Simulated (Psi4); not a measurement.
# C2H3F3 (1,1,2-trifluoroethane) at MP2/def2-SVP

Aim: the vertical ionisation energy of C2H3F3 (1,1,2-trifluoroethane) at MP2/def2-SVP, from 2 runs. 

Program for the calculation: Psi4 1.11.

8 further runs of the same task are left out: 8 that didn't finish.

## (1) Starting point

The species is C2H3F3 (8 atoms), meant as a singlet with charge 0. As SMILES, `FCC(F)F`. The shape is that of a PBE0-D4/def2-TZVP optimisation. This is one conformer, not always the lowest.

Bond lengths: F1–C2 1.372 Å, C2–C3 1.509 Å, C3–F4 1.352 Å, C3–F5 1.356 Å, C2–H6 1.093 Å, C2–H7 1.093 Å, C3–H8 1.095 Å. Some angles: F1–C2–C3 109.3°, C2–C3–F4 110.4°, C2–C3–F5 108.3°, F4–C3–F5 107.9°, F1–C2–H6 109.4°, F1–C2–H7 109.2°, C3–C2–H6 109.5°, C3–C2–H7 109.4°, C2–C3–H8 113.0°, F4–C3–H8 108.2°.

## (2) A single-point energy at MP2/def2-SVP

Input file job.json:

```json
{
  "schema_name": "qcschema_input",
  "schema_version": 1,
  "molecule": {
    "schema_name": "qcschema_molecule",
    "schema_version": 2,
    "symbols": ["F", "C", "C", "F", "F", "H", "H", "H"],
    "geometry": [-2.15957902, -1.28690349, 2.19794046, -0.35564646, 0.36868557, 1.34510706, 0.32673365, -0.28799426, -1.34416219, 1.55751227, -2.52429616, -1.42957781, 1.91183592, 1.51858391, -2.23403422, 1.32602082, 0.22468844, 2.53695732, -1.11210382, 2.2894032, 1.41219233, -1.32054062, -0.41007057, -2.58986965],
    "molecular_charge": 0,
    "molecular_multiplicity": 1,
    "fix_symmetry": "c1"
  },
  "driver": "energy",
  "model": {
    "method": "mp2",
    "basis": "def2-SVP"
  },
  "keywords": {
    "reference": "rhf",
    "puream": true,
    "e_convergence": 1e-09,
    "d_convergence": 1e-08,
    "scf_type": "pk",
    "num_frozen_docc": 5,
    "mp2_type": "conv"
  }
}
```

The run is started by

```sh
$ psi4 --qcschema job.json -n 1 --memory 1600MB
```

stdout:

```text
[...]
  Running in c1 symmetry.
[...]
  Nuclear repulsion =  191.359785649963328
[...]
  Multiplicity = 1
[...]
  Nalpha       = 21
  Nbeta        = 21
[...]
    Number of basis functions: 85
[...]
   @RHF iter   1:  -375.41481819912832   -6.12094e-01   4.85293e-03 ADIIS/DIIS
[...]
   @RHF iter  12:  -375.49131694241964   -1.25056e-12   3.40145e-09 DIIS
[...]
    Orbital Energies [Eh]
    ---------------------
    Doubly Occupied:
       1A    -26.315300     2A    -26.309526     3A    -26.293941
       4A    -11.420695     5A    -11.339601     6A     -1.652632
       7A     -1.593128     8A     -1.584802     9A     -1.048227
      10A     -0.903837    11A     -0.799481    12A     -0.780545
      13A     -0.770962    14A     -0.720799    15A     -0.709425
      16A     -0.674904    17A     -0.663882    18A     -0.640741
      19A     -0.608428    20A     -0.554407    21A     -0.522975
[...]
  @RHF Final Energy:  -375.49131694241964
   => Energetics <=
    Nuclear Repulsion Energy =            191.3597856499633281
    One-Electron Energy =                -901.8857295613172482
    Two-Electron Energy =                 335.0346269689342762
    Total Energy =                       -375.4913169424196440
[...]
 Multipole Moments:
 ------------------------------------------------------------------------------------
     Multipole            Electronic (a.u.)      Nuclear  (a.u.)        Total (a.u.)
 ------------------------------------------------------------------------------------
 L = 1.  Multiply by 2.5417464519 to convert [e a0] to [Debye]
 Dipole X            :          0.9218312           -1.2002167           -0.2783854
 Dipole Y            :         -1.5469434            2.1837562            0.6368128
 Dipole Z            :         -1.3164737            1.4030447            0.0865710
 Magnitude           :                                                    0.7003739
[...]
	SCS-MP2 Total Energy (a.u.)        :  -376.28857850276898
	SOS-MP2 Total Energy (a.u.)        :  -376.21689038052267
	SCSN-MP2 Total Energy (a.u.)       :  -375.86983022788002
[...]
	SOS-PI-MP2 Total Energy (a.u.)     :  -376.33781928687318
[...]
	MP2 Total Energy (a.u.)            :  -376.31102584091104
[...]
```

The result, in JSON:

```text
{
 "driver": "energy",
 "model": {
  "method": "mp2",
  "basis": "def2-SVP"
 },
 "success": true,
 "return_result": -376.31102584091104,
 "properties": {
  "calcinfo_nbasis": 85,
  "calcinfo_nmo": 85,
  "calcinfo_nalpha": 21,
  "calcinfo_nbeta": 21,
  "calcinfo_natom": 8,
  "nuclear_repulsion_energy": 191.35978564996333,
  "return_energy": -376.31102584091104,
  "scf_one_electron_energy": -901.8857295613172,
  "scf_two_electron_energy": 335.0346269689343,
  "scf_dipole_moment": [-0.27838543820527484, 0.6368128475424499, 0.08657098230775406],
  "scf_total_energy": -375.49131694241964,
  "scf_iterations": 12,
  "mp2_same_spin_correlation_energy": -0.2150643667388283,
  "mp2_opposite_spin_correlation_energy": -0.6046445317525454,
  "mp2_singles_energy": 0.0,
  "mp2_doubles_energy": -0.8197088984913737,
  "mp2_correlation_energy": -0.8197088984913989,
  "mp2_total_energy": -376.31102584091104
 }
}
```

Wall time 4.5 s (1 thread of Intel Xeon Platinum 8375C at 2.90GHz (Ice Lake), shared host); peak memory 0.41 GiB.

## (3) The doublet cation

Input file c2h3f3.xyz:

```xyz
8
C2H3F3
F     -1.142800    -0.681000     1.163100
C     -0.188200     0.195100     0.711800
C      0.172900    -0.152400    -0.711300
F      0.824200    -1.335800    -0.756500
F      1.011700     0.803600    -1.182200
H      0.701700     0.118900     1.342500
H     -0.588500     1.211500     0.747300
H     -0.698800    -0.217000    -1.370500
```

Input file c2h3f3_ase.py:

```python
import numpy as np
from ase.calculators.psi4 import Psi4
from ase.io import read

mol = read('c2h3f3.xyz')
calc = Psi4(atoms=mol, method='mp2', basis='def2-SVP', memory='1600MB', num_threads=1, charge=1, multiplicity=2, label='c2h3f3', reference='uhf')
calc.psi4.set_options({'puream': True, 'e_convergence': 1e-09, 'd_convergence': 1e-08, 'scf_type': 'pk', 'num_frozen_docc': 5, 'mp2_type': 'conv', 'maxiter': 200})
mol.calc = calc

print(f'energy: {mol.get_potential_energy():.6f} eV')
```

The run is started by

```sh
$ python c2h3f3_ase.py
```

c2h3f3.dat:

```text
[...]
  Running in c1 symmetry.
[...]
  Nuclear repulsion =  191.359785586364609
[...]
  Multiplicity = 2
[...]
  Nalpha       = 21
  Nbeta        = 20
[...]
    Number of basis functions: 85
[...]
   @UHF iter   1:  -374.87346058342280   -7.07367e-02   6.05814e-03 ADIIS/DIIS
[...]
   @UHF iter  25:  -375.01063792801648   -7.78755e-12   5.40588e-09 DIIS
[...]
   @S^2 Observed:                7.638226314E-01
[...]
    Orbital Energies [Eh]
    ---------------------
    Alpha Occupied:
       1A    -26.617722     2A    -26.617465     3A    -26.596765
       4A    -11.766869     5A    -11.670412     6A     -1.951093
       7A     -1.886470     8A     -1.879878     9A     -1.392023
      10A     -1.207160    11A     -1.103431    12A     -1.079925
      13A     -1.068710    14A     -1.010256    15A     -1.000133
      16A     -0.973617    17A     -0.956597    18A     -0.926001
      19A     -0.910858    20A     -0.860968    21A     -0.846574
    Alpha Virtual:
      22A     -0.044565    23A     -0.037417    24A     -0.015973
      25A      0.016622    26A      0.061920    27A      0.107176
[...]
  @UHF Final Energy:  -375.01063792801648
   => Energetics <=
    Nuclear Repulsion Energy =            191.3597855863646089
    One-Electron Energy =                -889.5428934968656449
    Two-Electron Energy =                 323.1724699824845288
    Total Energy =                       -375.0106379280164788
  UHF NO Occupations:
  HONO-2 :   19  A 1.9983875
  HONO-1 :   20  A 1.9970669
[...]
 Multipole Moments:
 ------------------------------------------------------------------------------------
     Multipole            Electronic (a.u.)      Nuclear  (a.u.)        Total (a.u.)
 ------------------------------------------------------------------------------------
 L = 1.  Multiply by 2.5417464519 to convert [e a0] to [Debye]
 Dipole X            :          0.6614936           -1.2002167           -0.5387231
 Dipole Y            :         -1.1840750            2.1837562            0.9996812
 Dipole Z            :         -1.1235729            1.4030447            0.2794718
 Magnitude           :                                                    1.1694826
[...]
	SCS-MP2 Total Energy (a.u.)        :  -375.81831858721279
	SOS-MP2 Total Energy (a.u.)        :  -375.74320598375209
	SCSN-MP2 Total Energy (a.u.)       :  -375.40723247428889
[...]
	SOS-PI-MP2 Total Energy (a.u.)     :  -375.86530065970800
[...]
	MP2 Total Energy (a.u.)            :  -375.84644911817821
[...]
```

Standard output:

```text
energy: -10227.302813 eV
```

It took 6.9 s on 1 thread of Intel Xeon Platinum 8375C at 2.90GHz (Ice Lake), shared host; peak memory 0.42 GiB.

## (4) Results

Level: MP2/def2-SVP, 5 core orbitals frozen.

| quantity | value |
| --- | --- |
| singlet C2H3F3: total energy | -376.31103 Eh |
| singlet C2H3F3: HOMO energy (Hartree–Fock orbitals) | -14.23 eV |
| singlet C2H3F3: LUMO energy (Hartree–Fock orbitals) | 5.11 eV |
| singlet C2H3F3: HOMO–LUMO gap (Hartree–Fock orbitals) | 19.34 eV |
| singlet C2H3F3: correlation energy (5 core orbitals frozen) | -819.7 mEh |
| doublet cation: total energy | -375.84645 Eh |
| doublet cation: HOMO energy (Hartree–Fock orbitals) (highest over α and β) | -22.61 eV |
| doublet cation: LUMO energy (Hartree–Fock orbitals) (lowest over α and β) | -11.87 eV |
| doublet cation: correlation energy (5 core orbitals frozen) | -835.8 mEh |
| doublet cation: ⟨S²⟩ of the reference determinant | 0.764 |
| vertical ionisation energy (to the doublet cation) | 12.642 eV |

The vertical ionisation energy comes to 12.64 eV (1220 kJ/mol).
